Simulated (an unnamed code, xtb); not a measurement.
**Two isomers of C5H13P**

Structure I is `CCP(C)CC`, a singlet and structure II is `CPC(C)(C)C`, a singlet. Both are isolated molecules in the gas phase, relaxed with PBE0-D3(BJ)/def2-SVP; the shapes shown needn't be the lowest conformers.

I (Å):

```xyz
19

C     2.1165    0.1053    2.3011
C     0.8372   -0.2806    1.5724
C     0.3290    2.1985    0.2902
C    -0.9876   -0.1265   -0.6004
C    -1.0534   -1.5994   -0.9776
P     0.7223    0.4420   -0.1385
H     2.1741    1.1910    2.4771
H     3.0075   -0.1823    1.7213
H     2.1813   -0.3873    3.2837
H     0.7926   -1.3763    1.4534
H    -0.0540    0.0107    2.1574
H    -0.5081    2.2818    1.0034
H     0.0688    2.7477   -0.6276
H     1.2149    2.6860    0.7237
H    -1.2943    0.4959   -1.4584
H    -1.6905    0.1030    0.2209
H    -0.7928   -2.2510   -0.1288
H    -2.0656   -1.8829   -1.3055
H    -0.3562   -1.8321   -1.7975
```

II (Å):

```xyz
19

C     1.9556   -1.6072    0.5937
C    -0.2024    0.3830    0.5258
C     0.8598    1.4459    0.7893
C    -1.5149    0.7825    1.2037
C    -0.4292    0.2233   -0.9787
P     0.2374   -1.3170    1.2246
H     1.9146   -1.8283   -0.4834
H     2.6504   -0.7717    0.7609
H     2.3571   -2.5018    1.0933
H     0.6046   -0.8612    2.5306
H     1.0498    1.5673    1.8673
H     0.5286    2.4225    0.3951
H     1.8157    1.2067    0.2995
H    -2.3004    0.0289    1.0373
H    -1.8755    1.7440    0.8005
H    -1.3875    0.9048    2.2913
H    -1.1878   -0.5459   -1.1930
H    -0.7804    1.1744   -1.4133
H     0.4969   -0.0557   -1.5057
```

Which of the two would you expect CCSD(T)/def2-SVP + ΔMP2/def2-TZVPP electronic energies to favour?

Not settled: CCSD(T)/def2-SVP + ΔMP2/def2-TZVPP gives E(II) − E(I) = +8.09 kJ/mol, but this leans on the basis-set step: CCSD(T) alone gives −2.05 kJ/mol.

Level by level:

```
                             level              geometry  E(II) − E(I) (kJ/mol)  departure from the last row (kJ/mol)  job, with rough time for the two
                          GFN2-xTB              GFN2-xTB                   −8.81                                −16.91                      optimisation
                         HF/STO-3G              GFN2-xTB                  +35.36                                +27.27              single point, 0.32 s
                r2SCAN-D4/def2-SVP              GFN2-xTB                   +8.25                                 +0.16               single point, 3.4 s
              PBE0-D3(BJ)/def2-SVP  PBE0-D3(BJ)/def2-SVP                   +8.70                                 +0.61                optimisation, 27 s
                       HF/def2-SVP  PBE0-D3(BJ)/def2-SVP                  +14.46                                 +6.37           part of the CCSD(T) run
                      MP2/def2-SVP  PBE0-D3(BJ)/def2-SVP                   −2.56                                −10.65           part of the CCSD(T) run
                  CCSD(T)/def2-SVP  PBE0-D3(BJ)/def2-SVP                   −2.05                                −10.15                      single point
CCSD(T)/def2-SVP + ΔMP2/def2-TZVPP  PBE0-D3(BJ)/def2-SVP                   +8.09                                                      single point, 77 s
```

As drawn, II has 1 C–C, 1 P–H in place of 1 C–P, 1 C–H.

GFN2-xTB, MP2/def2-SVP put the two in the other order. CCSD(T)/def2-SVP finds them nearly level. The largest departure from CCSD(T)/def2-SVP + ΔMP2/def2-TZVPP is that of HF/STO-3G, 27.27 kJ/mol. The last row adds to CCSD(T) the change of the MP2 difference between the two basis sets, here +10.15 kJ/mol.

With thermal terms from frequencies at re-optimised GFN2-xTB minima (ideal gas, soft modes damped towards free rotors, one conformer each, 298.15 K, 1 atm): on the last row, ΔE + ΔZPE = +4.73, ΔH = +3.94, ΔG = +7.59 kJ/mol.

The correlated steps freeze 10 core orbitals. Programs: unnamed code, xtb 6.7.1; the last row on 4 threads of Arm Neoverse V2 on a shared host.

Wall-clock times with 19 atoms in the input: unnamed code (10 runs), 0.16 to 30 s each. They ran on 4 threads of Arm Neoverse V2. The times give a sense of scale. The machines were shared with other jobs. The unnamed code was a development build.
